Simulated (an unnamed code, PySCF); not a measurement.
Pair of molecules: C2H2 (SMILES C#C) (first 4 atoms) with C2H2 (SMILES C#C); geometry from B3LYP-D3(BJ)/def2-TZVP, rigid monomers moved along the line of their centres of mass till H4···C6 is 2.45 Å.
(charge 0, multiplicity 1):
```xyz
8

C      0.027    -0.064    -1.162
C     -0.018     0.009     0.033
H      0.067    -0.128    -2.222
H     -0.056     0.071     1.096
C     -0.357     0.506     3.534
C      0.347    -0.459     3.449
H     -0.982     1.363     3.612
H      0.972    -1.316     3.374
```

Counterpoise-corrected where a basis set is named; no monomer relaxation. Rows marked so take none.

Cores are frozen in the correlated methods. CBS(a, b) extrapolates the correlation energy as X⁻³ and adds the Hartree–Fock energy of set b. Rows in 3-21G, 6-31G* carry no dispersion term and start afresh at each structure (6-31G* with six Cartesian d functions). MP2/6-31G* freezes PySCF's default core.

The values were computed with the unnamed code (Gaussian orbitals); PySCF for 3-21G rows, 6-31G* rows, the dispersion terms. Each number belongs to the level named beside it.

| level | interaction energy (kJ/mol) |
|---|---|
| r2SCAN-D3(BJ)/def2-TZVPPD | -4.5 |
| B3LYP/3-21G (no counterpoise) | -6.9 |
| B3LYP/6-31G* (no counterpoise) | -4.5 |
| B3LYP-D4/def2-TZVPPD | -4.5 |
| PBE0-D3(BJ)/def2-TZVPPD | -6.1 |
| MP2/6-31G* | -0.9 |
| MP2/6-31G* (no counterpoise) | -6.6 |
| CCSD(T)/aug-cc-pVDZ | (withheld) |
| MP2/CBS(aug-cc-pVDZ, aug-cc-pVTZ) + ΔCCSD(T)/aug-cc-pVDZ | -4.3 |

Q: What belongs in the gaps?

A: 
- CCSD(T)/aug-cc-pVDZ, interaction energy (kJ/mol): -1.8

The unnamed code is an electronic-structure program.
